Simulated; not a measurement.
System: Sc, charge 0, doublet.

Quantity: first ionisation energy (Sc+ (triplet) against Sc (doublet)), in eV. UHF or UKS for unpaired electrons; spin-orbit terms are left out. The -DK rows use spin-free X2C, correlate 3s3p of the metal (1s2s2p frozen) and give its partners the cc-pVXZ-DK valence sets. CBS(X,Y): correlation extrapolated as X^-3, Hartree-Fock from the larger set. A bracket is a step between two methods taken in the basis named. Functionals run without relativity, which enters their misses. Double hybrids freeze cores in their MP2 part. The determinant of Sc ([Sc], doublet) is a saddle point of the SCF energy; a lower one exists, which strains HF and MP2. Open-shell metal atoms are single determinants of the lowest configuration found, not pure terms.

Measured: 6.56 eV (NIST values in pymatgen's periodic table), between the lowest fine-structure levels.

| level | program | first ionisation energy (eV) | error against that value |
|---|---|---|---|
| HF/cc-pwCVTZ-DK | unnamed code | 5.39 | -1.17 |
| PBE0/def2-TZVPD | unnamed code | 6.24 | -0.32 |
| CAM-B3LYP/def2-TZVPD | unnamed code | 6.41 | -0.15 |
| B2PLYP/def2-TZVPD | unnamed code | 6.35 | -0.21 |
| CCSDT(Q)/cc-pwCVTZ-DK | unnamed code | 6.55 | -0.01 |
| CCSDT(Q)/cc-pwCVQZ-DK | unnamed code | 6.56 | 0.00 |
| CCSD(T)/CBS(cc-pwCVTZ-DK,cc-pwCVQZ-DK) + [CCSDT(Q) - CCSD(T)]/cc-pwCVQZ-DK | unnamed code | 6.56 | 0.00 |

The program is a code for electronic structure.
